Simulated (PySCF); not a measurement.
# One shape, several levels: doublet [CHF3]−

Aim: a comparison of 6 runs (U-r2SCAN/def2-SVPD, UBLYP/def2-SVPD, UCAM-B3LYP/def2-SVPD, UM06-2X/def2-SVPD, UPBE/def2-SVPD, UPBE0/def2-SVPD) of doublet [CHF3]−. Input form: a Python script.

The calculation is run with PySCF 2.14.0.

2 further runs of the same task are left out: 2 set aside as unsound or not needed.

### Step 1. The structure to begin with

[CHF3]−: 5 atoms, total charge -1, spin state doublet. SMILES of the parent species: `FC(F)F`. The coordinates come from a GFN2-xTB relaxation. That shape belongs to the parent species and isn't relaxed for this state.

Bond lengths: F1–C2 1.328 Å, C2–F3 1.328 Å, C2–F4 1.328 Å, C2–H5 1.104 Å. Angles: F1–C2–F3 108.4°, F1–C2–F4 108.4°, F3–C2–F4 108.4°, F1–C2–H5 110.5°, F3–C2–H5 110.5°, F4–C2–H5 110.5°.

### Step 2. The energy at U-r2SCAN/def2-SVPD (run 1)

The input, run.py:

```python
from pyscf import gto, dft

mol = gto.Mole()
mol.atom = '''
F   -0.667670  -0.332390   1.075060
C    0.018950   0.054610   0.006800
F    1.042420  -0.774930  -0.157420
F   -0.771270  -0.038770  -1.056390
H    0.377570   1.091490   0.131950
'''
mol.max_memory = 1860
mol.spin = 1
mol.verbose = 4
mol.charge = -1
mol.basis = 'def2-svpd'
mol.build()

myscf = dft.UKS(mol, xc='r2scan')
myscf.conv_tol = 1e-10
myscf.grids.level = 5
myscf.kernel()
if not myscf.converged:
    myscf = myscf.newton().run(myscf.mo_coeff, myscf.mo_occ)

energy = myscf.e_tot
print('E = %.10f Eh' % energy)
```

On the command line:

```
OMP_NUM_THREADS=1 python run.py
```

The log of the run:

```text
PySCF version 2.14.0

[INPUT] num. atoms = 5
[INPUT] num. electrons = 35
[INPUT] charge = -1
[INPUT] spin (= nelec alpha-beta = 2S) = 1
[INPUT] symmetry False subgroup None
[INPUT] Mole.unit = angstrom
[INPUT] Symbol           X                Y                Z      unit          X                Y                Z       unit  Magmom
[INPUT]  1 F     -0.667670000000  -0.332390000000   1.075060000000 AA   -1.261713441588  -0.628126066544   2.031568967475 Bohr   0.0
[INPUT]  2 C      0.018950000000   0.054610000000   0.006800000000 AA    0.035810310061   0.103197943662   0.012850137647 Bohr   0.0
[INPUT]  3 F      1.042420000000  -0.774930000000  -0.157420000000 AA    1.969888306769  -1.464405465709  -0.297480686529 Bohr   0.0
[INPUT]  4 F     -0.771270000000  -0.038770000000  -1.056390000000 AA   -1.457489068093  -0.073264681849  -1.996287780729 Bohr   0.0
[INPUT]  5 H      0.377570000000   1.091490000000   0.131950000000 AA    0.713503892852   2.062617167702   0.249349362136 Bohr   0.0

[... 44 lines left out ...]
WARN: HOMO 0.0345095460780134 >= LUMO 0.0345095460780125
[... 46 lines left out ...]
converged SCF energy = -337.78310613818  <S^2> = 0.75038762  2S+1 = 2.0003876
E = -337.7831061382 Eh
```

It took 65 s on 1 thread of Arm Neoverse V1, shared host; peak memory 0.55 GiB.

### Step 3. The energy at UBLYP/def2-SVPD (run 2)

The input, run.py:

```python
from pyscf import gto, dft

molecule = gto.M(
    atom='''
F       -0.667670      -0.332390       1.075060
C        0.018950       0.054610       0.006800
F        1.042420      -0.774930      -0.157420
F       -0.771270      -0.038770      -1.056390
H        0.377570       1.091490       0.131950
''',
    charge=-1,
    spin=1,
    basis='def2-svpd',
    max_memory=1860,
    verbose=3,
)

mf = dft.UKS(molecule)
mf.xc = 'blyp'
mf.conv_tol = 1e-10
mf.grids.level = 5
mf.kernel()
if not mf.converged:
    mf = mf.newton().run(mf.mo_coeff, mf.mo_occ)

etot = mf.e_tot
print('E(%s) = %.9f' % ('BLYP', etot))
```

On the command line:

```
OMP_NUM_THREADS=1 python run.py
```

The log of the run:

```text
WARN: HOMO 0.00598774722231754 >= LUMO 0.0059877472223171

converged SCF energy = -337.900366887239  <S^2> = 0.75011204  2S+1 = 2.000112
E(BLYP) = -337.900366887
```

Wall time 27 s (1 thread of Arm Neoverse V1, shared host); peak memory 0.51 GiB.

Runs 3 to 5 aren't shown in full; the table further down has their settings and results.

### Step 4. A single-point energy at UPBE0/def2-SVPD (run 6)

The input, calc.py:

```python
from pyscf import gto, dft

mol = gto.M(
    atom='''
F     -1.261713    -0.628126     2.031569
C      0.035810     0.103198     0.012850
F      1.969888    -1.464405    -0.297481
F     -1.457489    -0.073265    -1.996288
H      0.713504     2.062617     0.249349
''',
    spin=1,
    unit='bohr',
    charge=-1,
    verbose=3,
    max_memory=1860,
    basis='def2-svpd',
)

calc0 = dft.UKS(mol)
calc0.xc = 'pbe0'
calc0.grids.level = 5
calc0.conv_tol = 1e-10
calc0.kernel()
if not calc0.converged:
    calc0 = calc0.newton().run(calc0.mo_coeff, calc0.mo_occ)

e_final = calc0.e_tot
print('E(%s) = %.9f' % ('PBE0', e_final))
```

On the command line:

```
OMP_NUM_THREADS=1 python calc.py
```

The log of the run:

```text
WARN: HOMO 0.0289517495528733 >= LUMO 0.0289517495528728

converged SCF energy = -337.608300821583  <S^2> = 0.75018456  2S+1 = 2.0001846
E(PBE0) = -337.608300822
```

Wall time 31 s (1 thread of Arm Neoverse V1, shared host); peak memory 0.51 GiB.

### Step 5. Overview of the runs

```tsv
run	level	energy (Eh)	HOMO energy (eV)	LUMO energy (eV)	⟨S²⟩	wall time
1	U-r2SCAN/def2-SVPD	-337.783106	3.60	4.62	0.750	65 s
2	UBLYP/def2-SVPD	-337.900367	3.72	4.24	0.750	27 s
3	UCAM-B3LYP/def2-SVPD	-337.849617	2.65	5.30	0.750	38 s
4	UM06-2X/def2-SVPD	-337.813655	2.76	2.93	0.752	76 s
5	UPBE/def2-SVPD	-337.615154	3.56	4.17	0.750	27 s
6	UPBE0/def2-SVPD	-337.608301	3.21	4.77	0.750	31 s
```

### Step 6. Outcome

| quantity | value |
| --- | --- |
| run 6: total energy | -337.60830 Eh |
| run 6: HOMO energy (highest over α and β) | 3.21 eV |
| run 6: LUMO energy (lowest over α and β) | 4.77 eV |
| run 6: ⟨S²⟩ | 0.750 |

What this shows: Totals of different functionals can't be ranked against each other. In runs 1, 2, 3, 4, 5, 6 the HOMO lies above zero, so the outermost electron may be held by the basis alone. All runs together took 4.4 min, the longest 76 s.
